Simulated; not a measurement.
Stretching the P1–H2 bond in PH3 (SMILES P) (multiplicity 1 held, fragments rigid). Energies count from the point at 1.419 Å.
Geometry at that point (charge 0, multiplicity 1):
```xyz
4

P     -0.001     0.000     0.128
H     -0.481     1.088    -0.646
H      1.191    -0.124    -0.632
H     -0.694    -0.966    -0.646
```

Restricted levels (R-, RO-) in cc, def2 and unpolarised 6-31G sets keep to the state of the molecule at rest. U- levels take the lowest unrestricted solution at each point, which mixes spins at long bonds. Active spaces are followed from a long bond inwards. Full CI gives the lowest state of the spin. Levels need not reach the same state.

Correlated levels freeze the cores.

Run with an electronic-structure code (Gaussian basis) for Hartree–Fock, density functionals and correlated methods. Each number belongs to the level named beside it.

Energies in kcal/mol.

| R (Å) | U-MP2/6-31G | R-CCSDT(Q)/6-31G | CASSCF(2,2)/6-31G | FCI/6-31G |
|---|---|---|---|---|
| 1.135 | 37.5 | 38.6 | 38.1 | 38.6 |
| 1.277 | 8.5 | 9.1 | 9.0 | 9.1 |
| 1.419 | 0.0 | 0.0 | 0.0 | 0.0 |
| 1.561 | 2.1 | 1.2 | 1.2 | 1.2 |
| 1.703 | 9.4 | 7.4 | 7.3 | 7.4 |
| 1.915 | 25.1 | 19.9 | 19.7 | 19.9 |
| 2.128 | 45.5 | 32.6 | 32.3 | 32.6 |
| 2.483 | 58.6 | 49.4 | 48.9 | 49.4 |
| 2.838 | 62.6 | 59.4 | 58.5 | 59.4 |
| 3.263 | 64.1 | 64.8 | 63.5 | 64.8 |
| 3.831 | 64.6 | 66.9 | 65.4 | 67.0 |
| 4.540 | 64.7 | 67.4 | 65.9 | 67.5 |

Doubts at one or more of the structures used: a spin-contaminated determinant (U-MP2/6-31G); a restricted determinant that unrestricted orbitals would lower (R-CCSDT(Q)/6-31G); other coupled-cluster roots lie near (R-CCSDT(Q)/6-31G); T1 above 0.05 (R-CCSDT(Q)/6-31G).

The program is an electronic-structure code.
